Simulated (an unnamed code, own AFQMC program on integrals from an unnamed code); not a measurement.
# AlNH (doublet): quantum Monte Carlo beside coupled cluster at angle Al1–N2–H3 = 180.0°, cc-pVDZ, part 2 of 2

unnamed code, Gaussian basis, and an in-house AFQMC program on its integrals; all values are calculated; cc-pVDZ, frozen cores. The steps go on from the part before.

## (10) Phaseless AFQMC, CISD trial on UHF

It reads the integrals that the CCSD(T) run on this determinant wrote.

Launch:

```bash
afqmc ham --method phaseless --trial cisd --walkers 60 --populations 1 --least-time 40 --time-step 0.005 --steps-per-block 50 --equilibration-blocks 28 --max-blocks 300 --target-error 0.00036 --factor-cut 1e-05 --start spin_pure --seed 9175 --release-times 0.24,0.51,0.99,1.62,2.4 --release-step 0.03 --release-every 4 --taylor-order 6
```

What it wrote:

```text
orbitals 31  electrons 5 4  factors 220 of 362
reference energy -296.90430804 Eh
CCSD correlation -0.20658616 Eh in 12 cycles, weight of the determinant in the CISD state 0.8849
energy of the start -297.110704 Eh
 block  time / (1/Eh)  mean weight  energy / Eh
     1     0.250  1.0002  -297.108634
     2     0.500  0.9988  -297.109856
     3     0.750  1.0025  -297.111265
     4     1.000  1.0015  -297.109715
     5     1.250  0.9988  -297.115990
     6     1.500  0.9977  -297.114565
     7     1.750  1.0021  -297.112503
     8     2.000  0.9984  -297.115086
     9     2.250  0.9970  -297.115595
    10     2.500  0.9990  -297.113173
    13     3.250  1.0001  -297.117515
    17     4.250  1.0004  -297.112971
    21     5.250  0.9994  -297.117901
    25     6.250  1.0002  -297.118907
    29     7.250  0.9998  -297.119682
    33     8.250  1.0040  -297.111343
    37     9.250  1.0001  -297.110991
    41    10.250  0.9980  -297.115954
    45    11.250  0.9999  -297.114985
    49    12.250  1.0000  -297.113117
    53    13.250  1.0002  -297.118832
    57    14.250  0.9998  -297.118601
    61    15.250  0.9997  -297.120291
    65    16.250  0.9995  -297.118356
    69    17.250  1.0000  -297.115379
    73    18.250  0.9999  -297.112816
    77    19.250  0.9996  -297.115318
    81    20.250  1.0008  -297.111499
    85    21.250  1.0034  -297.121515
    89    22.250  0.9981  -297.115280
    93    23.250  0.9994  -297.116371
    97    24.250  0.9988  -297.117092
   101    25.250  0.9989  -297.116659
   105    26.250  1.0001  -297.118263
   109    27.250  1.0004  -297.116426
   113    28.250  0.9993  -297.111752
   117    29.250  0.9996  -297.119573
   121    30.250  0.9997  -297.112028
   125    31.250  1.0004  -297.123549
   129    32.250  1.0004  -297.113096
   133    33.250  1.0004  -297.116516
   137    34.250  0.9974  -297.115012
   141    35.250  1.0005  -297.119289
   145    36.250  0.9993  -297.118107
   149    37.250  0.9984  -297.114678
   153    38.250  0.9998  -297.119224
   157    39.250  0.9987  -297.117408
   161    40.250  1.0010  -297.119800
   165    41.250  1.0010  -297.119109
   169    42.250  1.0023  -297.116388
   173    43.250  1.0001  -297.120378
   177    44.250  1.0015  -297.117982
   181    45.250  1.0004  -297.113873
   185    46.250  1.0001  -297.115302
blocks merged  error / Eh  count
     1  0.000258  160
     2  0.000301  80
     4  0.000315  40
     8  0.000328  20
    16  0.000381  10
released: time / (1/Eh)  energy / Eh  error  mean overlap
  0.24  -297.116942  0.000520  1.0098
  0.51  -297.116790  0.000518  1.0029
  0.99  -297.117350  0.000495  0.9828
  1.62  -297.117480  0.000569  0.9956
  2.40  -297.116941  0.000686  1.0054
energy -297.116404 +/- 0.000328 Eh
```

Energy -8084.9492 ± 0.0089 eV. Caveats: constraint bias not in the error.

## (11) Phaseless AFQMC, single-determinant trial on UHF

It reads the integrals that the CCSD(T) run on this determinant wrote.

Launch:

```bash
afqmc ham --method phaseless --trial hf --walkers 120 --populations 1 --least-time 40 --time-step 0.005 --steps-per-block 20 --equilibration-blocks 112 --max-blocks 600 --target-error 0.00108 --factor-cut 1e-05 --start spin_pure --seed 965 --taylor-order 6
```

What it wrote:

```text
orbitals 31  electrons 5 4  factors 220 of 362
reference energy -296.90430804 Eh
CCSD correlation -0.20658616 Eh in 12 cycles, weight of the determinant in the CISD state 0.8849
energy of the start -296.904558 Eh
 block  time / (1/Eh)  mean weight  energy / Eh
     1     0.100  0.9991  -296.953510
     2     0.200  1.0028  -296.993682
     3     0.300  1.0003  -297.017099
     4     0.400  1.0013  -297.038705
     5     0.500  1.0004  -297.036174
     6     0.600  1.0001  -297.049743
     7     0.700  1.0016  -297.065320
     8     0.800  1.0011  -297.047671
     9     0.900  1.0001  -297.038616
    10     1.000  1.0003  -297.046951
    18     1.800  1.0004  -297.109533
    35     3.500  1.0005  -297.123398
    52     5.200  0.9990  -297.124118
    69     6.900  1.0010  -297.132432
    86     8.600  0.9984  -297.107086
   103    10.300  1.0006  -297.129842
   120    12.000  0.9997  -297.111547
   137    13.700  0.9987  -297.090094
   154    15.400  1.0001  -297.115876
   171    17.100  0.9993  -297.101447
   188    18.800  1.0000  -297.094765
   205    20.500  0.9987  -297.106966
   222    22.200  0.9993  -297.117576
   239    23.900  0.9994  -297.094240
   256    25.600  1.0021  -297.143533
   273    27.300  0.9994  -297.109195
   290    29.000  0.9993  -297.078226
   307    30.700  1.0005  -297.110988
   324    32.400  1.0015  -297.101330
   341    34.100  0.9993  -297.135804
   358    35.800  0.9991  -297.113257
   375    37.500  1.0002  -297.101788
   392    39.200  0.9994  -297.117843
   409    40.900  1.0015  -297.164989
   426    42.600  1.0003  -297.116668
   443    44.300  1.0012  -297.125058
   460    46.000  1.0007  -297.132091
   477    47.700  0.9996  -297.126268
   494    49.400  1.0003  -297.130505
   511    51.100  1.0017  -297.104748
   528    52.800  0.9994  -297.101614
   545    54.500  1.0005  -297.117508
   562    56.200  1.0011  -297.114821
   579    57.900  0.9987  -297.108733
   596    59.600  0.9989  -297.083000
   613    61.300  1.0001  -297.149826
   630    63.000  1.0008  -297.088034
   647    64.700  1.0006  -297.103063
   664    66.400  1.0022  -297.121813
   681    68.100  1.0008  -297.136868
   698    69.800  0.9976  -297.113480
blocks merged  error / Eh  count
     1  0.000809  600
     2  0.001061  300
     4  0.001366  150
     8  0.001664  75
    16  0.001870  37
    32  0.001993  18
    64  0.001537  9
energy -297.115300 +/- 0.001993 Eh
```

Hardware: 1 thread of Intel Xeon Platinum 8259CL at 2.50GHz (Skylake/Cascade Lake), shared host.

Energy -8084.9192 ± 0.0542 eV. Caveats: constraint bias not in the error; error above the target.

## (12) Free-projection AFQMC, CISD trial on UHF

It reads the integrals that the CCSD(T) run on this determinant wrote.

Launch:

```bash
afqmc ham --method free --trial cisd --walkers 60 --time-step 0.03 --max-blocks 80 --target-error 0.00036 --factor-cut 1e-05 --seed 2871 --times 0,0.3,0.6,1.2,1.8,2.4,3.6,4.8,6 --taylor-order 8
```

What it wrote:

```text
orbitals 31  electrons 5 4  factors 220 of 362
reference energy -296.90430804 Eh
CCSD correlation -0.20658616 Eh in 12 cycles, weight of the determinant in the CISD state 0.8849
repeat  energy at the last time / Eh  error
    10  -297.120048  0.003057
    20  -297.118066  0.002173
    30  -297.117765  0.001726
    40  -297.118481  0.001536
    50  -297.118199  0.001277
    60  -297.117843  0.001115
    70  -297.117491  0.000993
    80  -297.117090  0.000901
time / (1/Eh)  energy / Eh  error  mean overlap
  0.00  -297.110622  0.000204  1.1289
  0.30  -297.114438  0.000206  1.1243
  0.60  -297.115243  0.000227  1.1302
  1.20  -297.116321  0.000218  1.1476
  1.80  -297.116871  0.000265  1.1370
  2.40  -297.116952  0.000333  1.1397
  3.60  -297.117585  0.000445  1.1193
  4.80  -297.116984  0.000520  1.1222
  6.00  -297.117090  0.000901  1.1012
energy -297.117090 +/- 0.000901 Eh
```

Hardware: 1 thread of Intel Xeon Platinum 8259CL at 2.50GHz (Skylake/Cascade Lake), shared host.

Energy -8084.9679 ± 0.0245 eV. Caveats: remainder of the start not in the error; error above the target.

## (13) Phaseless AFQMC, CID trial on UHF (settings varied)

It reads the integrals that the CCSD(T) run on this determinant wrote.

Launch:

```bash
afqmc ham --method phaseless --trial cid --walkers 20 --populations 1 --least-time 40 --time-step 0.04 --steps-per-block 25 --equilibration-blocks 3 --max-blocks 40 --target-error 0.00072 --factor-cut 1e-05 --start spin_pure --seed 9595 --taylor-order 6
```

What it wrote:

```text
orbitals 31  electrons 5 4  factors 220 of 362
reference energy -296.90430804 Eh
CCSD correlation -0.20658616 Eh in 12 cycles, weight of the determinant in the CISD state 0.8849
energy of the start -297.111971 Eh
 block  time / (1/Eh)  mean weight  energy / Eh
     1     1.000  1.0108  -297.113388
     2     2.000  1.0074  -297.120908
     3     3.000  0.9906  -297.114400
     4     4.000  0.9990  -297.113558
     5     5.000  0.9977  -297.120374
     6     6.000  1.0117  -297.113269
     7     7.000  1.0055  -297.138416
     8     8.000  1.0065  -297.125339
     9     9.000  0.9954  -297.131799
    10    10.000  0.9798  -297.114837
    11    11.000  0.9846  -297.116040
    12    12.000  1.0149  -297.110612
    13    13.000  0.9726  -297.110697
    14    14.000  0.9903  -297.113801
    15    15.000  1.0098  -297.122386
    16    16.000  0.9775  -297.111850
    17    17.000  0.9903  -297.112574
    18    18.000  1.0002  -297.114625
    19    19.000  0.9951  -297.122724
    20    20.000  0.9851  -297.118764
    21    21.000  0.9896  -297.116778
    22    22.000  1.0054  -297.113591
    23    23.000  0.9916  -297.115681
    24    24.000  0.9927  -297.118452
    25    25.000  1.0034  -297.111260
    26    26.000  0.9952  -297.117879
    27    27.000  1.0154  -297.119873
    28    28.000  0.9875  -297.118004
    29    29.000  1.0026  -297.112237
    30    30.000  0.9867  -297.117051
    31    31.000  0.9763  -297.125928
    32    32.000  0.9889  -297.109230
    33    33.000  0.9952  -297.123404
    34    34.000  1.0083  -297.121095
    35    35.000  0.9960  -297.116766
    36    36.000  0.9967  -297.123982
    37    37.000  1.0036  -297.115200
    38    38.000  1.0214  -297.111407
    39    39.000  0.9723  -297.127578
    40    40.000  1.0081  -297.113319
    41    41.000  0.9969  -297.106497
    42    42.000  0.9821  -297.106409
    43    43.000  1.0109  -297.110516
blocks merged  error / Eh  count
     1  0.001059  40
     2  0.001098  20
     4  0.001171  10
energy -297.117093 +/- 0.001098 Eh
```

Energy -8084.9680 ± 0.0299 eV. The run doesn't count as converged. Caveats: constraint bias not in the error; error not settled; error above the target.

## (14) Free-projection AFQMC, CISD trial on UHF (settings varied)

It reads the integrals that the CCSD(T) run on this determinant wrote.

Launch:

```bash
afqmc ham --method free --trial cisd --walkers 100 --time-step 0.02 --max-blocks 60 --target-error 0.00072 --factor-cut 1e-05 --seed 2265 --times 0.0,0.5,1.0,2.0,3.0,4.0 --taylor-order 6
```

What it wrote:

```text
orbitals 31  electrons 5 4  factors 220 of 362
reference energy -296.90430804 Eh
CCSD correlation -0.20658616 Eh in 12 cycles, weight of the determinant in the CISD state 0.8849
repeat  energy at the last time / Eh  error
    10  -297.117179  0.001006
    20  -297.117830  0.000641
    30  -297.117719  0.000681
time / (1/Eh)  energy / Eh  error  mean overlap
  0.00  -297.111326  0.000261  1.1306
  0.50  -297.115516  0.000272  1.1326
  1.00  -297.116957  0.000295  1.1201
  2.00  -297.116745  0.000333  1.1348
  3.00  -297.117766  0.000594  1.1314
  4.00  -297.117521  0.000677  1.1246
energy -297.117521 +/- 0.000677 Eh
```

Hardware: 1 thread of Intel Xeon Platinum 8259CL at 2.50GHz (Skylake/Cascade Lake), shared host.

Energy -8084.9796 ± 0.0184 eV. Caveats: remainder of the start not in the error.

## (15) AFQMC on the ladder

On the UHF determinant, counted from CCSDT(Q) (a yardstick, not exact):

```csv
level,energy (eV),from CCSDT(Q) (kJ/mol),statistical error (kJ/mol)
HF,-8079.1778,+559.5,
MP2,-8084.0365,+90.7,
CCSD,-8084.7993,+17.1,
CCSD(T),-8084.9393,+3.6,
CCSDT(Q),-8084.9769,0.0,
"Phaseless AFQMC, CISD trial, step 0.005, 60 walkers",-8084.9492,+2.7,0.9
"Phaseless AFQMC, single-determinant trial, step 0.005, 120 walkers",-8084.9192,+5.6,5.2
"Free-projection AFQMC, CISD trial, step 0.03, 60 walkers",-8084.9679,+0.9,2.4
"Free-projection AFQMC, CISD trial, step 0.02, 100 walkers",-8084.9796,-0.3,1.8
```

The functionals' totals stand on their own zeros and serve differences with other points: PBE -8095.336 eV; r2SCAN -8099.288 eV; PBE0 -8096.044 eV; B3LYP -8101.543 eV; wB97M-V -8100.102 eV; B2PLYP -8096.272 eV.

## (16) Summary of results

What follows sums up all 2 parts.

| quantity | value |
| --- | --- |
| CCSD(T) on UHF from CCSDT(Q) | +3.6 kJ/mol |
| Phaseless AFQMC, CISD trial on UHF from CCSDT(Q) | +2.7 ± 0.9 kJ/mol |
| Phaseless AFQMC, single-determinant trial on UHF from CCSDT(Q) | +5.6 ± 5.2 kJ/mol |
| Free-projection AFQMC, CISD trial on UHF from CCSDT(Q) | +0.9 ± 2.4 kJ/mol |

On UHF the phaseless walk with the CISD trial lies +2.7 kJ/mol from CCSDT(Q), 3 times its error bar. Free projection has no constraint; at the last time it gives +0.9 ± 2.4 kJ/mol, and from a start that isn't spin pure other spins can mix in. Error bars are statistical and leave out the constraint, the time step and what remains of the start.
